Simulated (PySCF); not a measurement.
**triplet [C2H3O2]− at 4 levels**

Wanted: a comparison of 4 runs (UB3LYP/aug-cc-pVDZ, UM06-L/aug-cc-pVDZ, UPBE0/aug-cc-pVDZ, UTPSS/aug-cc-pVDZ) of triplet [C2H3O2]−. 

Program for the calculation: PySCF 2.14.0.

6 further runs of the same task are left out: 6 set aside as unsound or not needed. Runs told in other sessions of the task aren't counted.

## 1. The structure to begin with

[C2H3O2]− has 7 atoms, charge -1, and is taken as a triplet. SMILES of the parent species: `CC(=O)[O-]`. The shape is that of a GFN2-xTB optimisation. That shape belongs to the parent species and isn't relaxed for this state.

Bond lengths: C1–C2 1.586 Å, C2–O3 1.239 Å, C2–O4 1.239 Å, C1–H5 1.089 Å, C1–H6 1.089 Å, C1–H7 1.090 Å. Angles: C1–C2–O3 115.5°, C1–C2–O4 115.6°, O3–C2–O4 128.9°, C2–C1–H5 110.3°, C2–C1–H6 110.1°, C2–C1–H7 108.5°, H5–C1–H6 110.2°, H5–C1–H7 108.9°, H6–C1–H7 108.7°.

## 2. A single-point energy at UB3LYP/aug-cc-pVDZ (run 1)

The input, input.py:

```python
from pyscf import gto, dft

system = gto.M(
    atom='''
C     -0.657436     1.049762    -0.308366
C      0.913267    -1.401912     0.402285
O      1.632383    -1.527711     2.627607
O      1.234634    -2.937919    -1.336244
H     -0.519524     1.426006    -2.327084
H      0.030255     2.666026     0.763941
H     -2.633560     0.725749     0.177861
''',
    spin=2,
    basis='aug-cc-pvdz',
    charge=-1,
    verbose=3,
    max_memory=1860,
    unit='bohr',
)

mf = dft.UKS(system, xc='b3lyp')
mf.grids.level = 5
mf.conv_tol = 1e-10
mf.kernel()
if not mf.converged:
    mf = mf.newton().run(mf.mo_coeff, mf.mo_occ)

etot = mf.e_tot
print('E = %.10f Eh' % etot)
```

Launch:

```console
$ OMP_NUM_THREADS=1 python input.py
```

What it wrote:

```text
WARN: HOMO -0.0512668386790716 >= LUMO -0.348036003908248

WARN: HOMO 0.130188158230118 >= LUMO 0.131031503469942

WARN: HOMO 0.0438906438974795 >= LUMO -0.0961152177671472

WARN: HOMO 0.10441045637788 >= LUMO -0.00166955141552227

WARN: HOMO 0.0835637580107522 >= LUMO -0.03285470102252

WARN: HOMO 0.0732358120150507 >= LUMO -0.0509962624183853

WARN: HOMO 0.0678569106056255 >= LUMO -0.0648275947680306

WARN: HOMO 0.061065866002509 >= LUMO -0.0827892818464755

WARN: HOMO 0.0546845059086771 >= LUMO -0.0959075252182759

WARN: HOMO 0.0544875373875353 >= LUMO -0.0963388098046747

WARN: HOMO 0.0544465467478146 >= LUMO -0.0959388765653806

WARN: HOMO 0.0544867218662817 >= LUMO -0.0957234965270448

WARN: HOMO 0.0544812413710658 >= LUMO -0.095730792404213

WARN: HOMO 0.0544811417424889 >= LUMO -0.095733826944691

WARN: HOMO 0.0544788198677493 >= LUMO -0.0957452243275059

WARN: HOMO 0.0544772531200013 >= LUMO -0.0957527111329166

WARN: HOMO 0.0544765987864793 >= LUMO -0.0957484886581073

WARN: HOMO 0.0544767432057665 >= LUMO -0.0957463269292607

WARN: HOMO 0.0544764469679482 >= LUMO -0.0957479969599784

WARN: HOMO 0.0544764933660491 >= LUMO -0.0957474970919474

WARN: HOMO 0.0544765752156917 >= LUMO -0.0957502189334818

WARN: HOMO 0.0544772945700842 >= LUMO -0.095749605906323

WARN: HOMO 0.0544777630052899 >= LUMO -0.0957464102933807

WARN: HOMO 0.0544778965391748 >= LUMO -0.0957459697326191

WARN: HOMO 0.0544778482340429 >= LUMO -0.0957463055482322

WARN: HOMO 0.0544778072926548 >= LUMO -0.0957466137725196

WARN: HOMO 0.0544777952722639 >= LUMO -0.0957465031980553

converged SCF energy = -228.414709182268  <S^2> = 2.0055017  2S+1 = 3.0036655
E = -228.4147091823 Eh
```

It took 99 s on 1 thread of Arm Neoverse V1, shared host; peak memory 0.67 GiB.

## 3. A single-point energy at UM06-L/aug-cc-pVDZ (run 2)

The input, calc.py:

```python
from pyscf import gto, dft

mol = gto.M(
    atom=[
    ('C', (-0.347900, 0.555510, -0.163180)),
    ('C', (0.483280, -0.741860, 0.212880)),
    ('O', (0.863820, -0.808430, 1.390470)),
    ('O', (0.653340, -1.554680, -0.707110)),
    ('H', (-0.274920, 0.754610, -1.231440)),
    ('H', (0.016010, 1.410800, 0.404260)),
    ('H', (-1.393620, 0.384050, 0.094120)),
],
    verbose=3,
    charge=-1,
    basis='aug-cc-pvdz',
    max_memory=1860,
    spin=2,
)

mf = dft.UKS(mol)
mf.xc = 'm06-l'
mf.conv_tol = 1e-10
mf.grids.level = 5
mf.kernel()
if not mf.converged:
    mf = mf.newton().run(mf.mo_coeff, mf.mo_occ)

energy = mf.e_tot
print(f'total energy: {energy:.8f} hartree')
```

Launch:

```console
$ OMP_NUM_THREADS=1 python calc.py
```

What it wrote:

```text
WARN: HOMO -0.0648360098502034 >= LUMO -0.347065075486416

WARN: HOMO 0.0846124848546626 >= LUMO -0.10240790840941

WARN: HOMO 0.0937146220350784 >= LUMO -0.0288488350919271

WARN: HOMO 0.0918798989400034 >= LUMO -0.024654114259568

WARN: HOMO 0.0901866693077258 >= LUMO -0.0555171069655992

WARN: HOMO 0.083791122435835 >= LUMO -0.0831371079370027

WARN: HOMO 0.0792570673629291 >= LUMO -0.095596974472191

WARN: HOMO 0.0766568082768657 >= LUMO -0.101080814888999

WARN: HOMO 0.0720329263994404 >= LUMO -0.11516796715778

WARN: HOMO 0.0711174699393089 >= LUMO -0.116708427258822

WARN: HOMO 0.0706413684428266 >= LUMO -0.118912018282396

WARN: HOMO 0.0710921798481254 >= LUMO -0.118786384250663

WARN: HOMO 0.0711189551916322 >= LUMO -0.118727512118066

WARN: HOMO 0.071077805449447 >= LUMO -0.118752137396078

WARN: HOMO 0.0710762687593154 >= LUMO -0.118758659642429

WARN: HOMO 0.0710892328647756 >= LUMO -0.118742400211258

WARN: HOMO 0.0710969581812111 >= LUMO -0.118741213822264

WARN: HOMO 0.0711008613677402 >= LUMO -0.118731637013105

WARN: HOMO 0.0711035690147792 >= LUMO -0.118714854768757

WARN: HOMO 0.0711121685498104 >= LUMO -0.118705962036799

WARN: HOMO 0.071114342580004 >= LUMO -0.118701001976265

WARN: HOMO 0.0711184662643558 >= LUMO -0.118692393304195

WARN: HOMO 0.0711263444003718 >= LUMO -0.118686596820651

WARN: HOMO 0.0711237392664121 >= LUMO -0.118689149917561

WARN: HOMO 0.0711220525462011 >= LUMO -0.11869278348627

WARN: HOMO 0.0711213653445868 >= LUMO -0.118694668926735

WARN: HOMO 0.0711200399891925 >= LUMO -0.118694817306311

WARN: HOMO 0.0711191016234478 >= LUMO -0.118695294173067

WARN: HOMO 0.0711168639633386 >= LUMO -0.118697854786819

WARN: HOMO 0.0711166503437424 >= LUMO -0.118697462299373

WARN: HOMO 0.0711163219174291 >= LUMO -0.118697539172424

converged SCF energy = -228.377755736762  <S^2> = 2.0063961  2S+1 = 3.004261
total energy: -228.37775574 hartree
```

It took 4.6 min on 1 thread of Arm Neoverse V1, shared host; peak memory 0.72 GiB.

## 4. The energy at UPBE0/aug-cc-pVDZ (run 3)

The input, job.py:

```python
from pyscf import gto, dft

mol = gto.M(
    atom='''
C       -0.347900       0.555510      -0.163180
C        0.483280      -0.741860       0.212880
O        0.863820      -0.808430       1.390470
O        0.653340      -1.554680      -0.707110
H       -0.274920       0.754610      -1.231440
H        0.016010       1.410800       0.404260
H       -1.393620       0.384050       0.094120
''',
    charge=-1,
    basis='aug-cc-pvdz',
    spin=2,
    max_memory=1860,
    verbose=4,
)

mf = dft.UKS(mol, xc='pbe0')
mf.grids.level = 5
mf.conv_tol = 1e-10
mf.kernel()
if not mf.converged:
    mf = mf.newton().run(mf.mo_coeff, mf.mo_occ)

etot = mf.e_tot
print(f'total energy: {etot:.8f} hartree')
```

Launch:

```console
$ OMP_NUM_THREADS=1 python job.py
```

What it wrote:

```text
PySCF version 2.14.0

[... 60 lines left out ...]
[... the frontier-level lines of each cycle are left out ...]
[... 19 lines left out ...]
[... 23 lines left out ...]
[... 23 lines left out ...]
[... 23 lines left out ...]
[... 23 lines left out ...]
[... 23 lines left out ...]
[... 1 line left out ...]
cycle= 25 E= -228.159972665421  delta_E= -3.36e-10  |g|= 6.39e-06  |ddm|= 0.00341


cycle= 26 E= -228.159972665165  delta_E= 2.56e-10  |g|= 1.02e-06  |ddm|= 0.00164


cycle= 27 E= -228.159972665164  delta_E= 9.09e-13  |g|= 2.57e-07  |ddm|= 0.00033


Extra cycle  E= -228.159972665165  delta_E= -3.98e-13  |g|= 4.72e-07  |ddm|= 3.87e-05
converged SCF energy = -228.159972665165  <S^2> = 2.0065349  2S+1 = 3.0043535
total energy: -228.15997267 hartree
```

It took 1.8 min on 1 thread of Arm Neoverse V1, shared host; peak memory 0.67 GiB.

## 5. The energy at UTPSS/aug-cc-pVDZ (run 4)

The input, job.py:

```python
from pyscf import gto, dft

system = gto.M(
    atom='''
C     -0.347900     0.555510    -0.163180
C      0.483280    -0.741860     0.212880
O      0.863820    -0.808430     1.390470
O      0.653340    -1.554680    -0.707110
H     -0.274920     0.754610    -1.231440
H      0.016010     1.410800     0.404260
H     -1.393620     0.384050     0.094120
''',
    spin=2,
    basis='aug-cc-pvdz',
    charge=-1,
    max_memory=1860,
    verbose=3,
)

myscf = dft.UKS(system, xc='tpss')
myscf.grids.level = 5
myscf.conv_tol = 1e-10
myscf.kernel()
if not myscf.converged:
    myscf = myscf.newton().run(myscf.mo_coeff, myscf.mo_occ)

e_final = myscf.e_tot
print('E(%s) = %.9f' % ('TPSS', e_final))
```

Launch:

```console
$ OMP_NUM_THREADS=1 python job.py
```

What it wrote:

```text
WARN: HOMO -0.0696075650720553 >= LUMO -0.339456982165032

WARN: HOMO 0.157086434472268 >= LUMO 0.140178990833143

WARN: HOMO 0.0797552149026872 >= LUMO -0.103101525350143

WARN: HOMO 0.0975642015993321 >= LUMO -0.0113270848344031

WARN: HOMO 0.088946481063414 >= LUMO -0.00253043291478683

WARN: HOMO 0.085679969907448 >= LUMO -0.0369763567192162

WARN: HOMO 0.081446016010104 >= LUMO -0.0597087691189007

WARN: HOMO 0.0789937928279945 >= LUMO -0.0689311986271481

WARN: HOMO 0.0777849005974307 >= LUMO -0.0730112786202103

WARN: HOMO 0.0781319689731101 >= LUMO -0.064233839010361

WARN: HOMO 0.0697500055184483 >= LUMO -0.0963330463035872

WARN: HOMO 0.062713707960306 >= LUMO -0.115775393558326

WARN: HOMO 0.0628955379143599 >= LUMO -0.115139402204139

WARN: HOMO 0.0628220064968956 >= LUMO -0.115175454676811

WARN: HOMO 0.062819915683817 >= LUMO -0.11560149988512

WARN: HOMO 0.0628542356952075 >= LUMO -0.115495410336542

WARN: HOMO 0.0628486606965901 >= LUMO -0.115488991165218

WARN: HOMO 0.062850973121154 >= LUMO -0.115492749831485

WARN: HOMO 0.0628556861606984 >= LUMO -0.115508748358012

WARN: HOMO 0.06285547998676 >= LUMO -0.115500861892311

WARN: HOMO 0.0628555481915791 >= LUMO -0.115504065401835

WARN: HOMO 0.0628557969121299 >= LUMO -0.115502382068673

WARN: HOMO 0.0628558225060827 >= LUMO -0.115502674780064

WARN: HOMO 0.0628558571047959 >= LUMO -0.115502740645766

WARN: HOMO 0.0628558491174851 >= LUMO -0.115502733223198

converged SCF energy = -228.455410183683  <S^2> = 2.0037014  2S+1 = 3.0024666
E(TPSS) = -228.455410184
```

It took 4.6 min on 1 thread of Arm Neoverse V1, shared host; peak memory 0.72 GiB.

## 6. Overview of the runs

| run | level | energy (Eh) | HOMO energy (eV) | ⟨S²⟩ | wall time |
| --- | --- | --- | --- | --- | --- |
| 1 | UB3LYP/aug-cc-pVDZ | -228.414709 | 1.48 | 2.006 | 99 s |
| 2 | UM06-L/aug-cc-pVDZ | -228.377756 | 1.94 | 2.006 | 4.6 min |
| 3 | UPBE0/aug-cc-pVDZ | -228.159973 | 1.36 | 2.007 | 1.8 min |
| 4 | UTPSS/aug-cc-pVDZ | -228.455410 | 1.71 | 2.004 | 4.6 min |

## 7. Outcome

| quantity | value |
| --- | --- |
| run 4: total energy | -228.45541 Eh |
| run 4: HOMO energy (highest over α and β) | 1.71 eV |
| run 4: ⟨S²⟩ | 2.004 |

In words: Totals of different functionals can't be ranked against each other. In all runs the HOMO lies above zero, from self-interaction, a short basis or an electron that isn't bound. All runs together took 13 min, the longest 4.6 min.
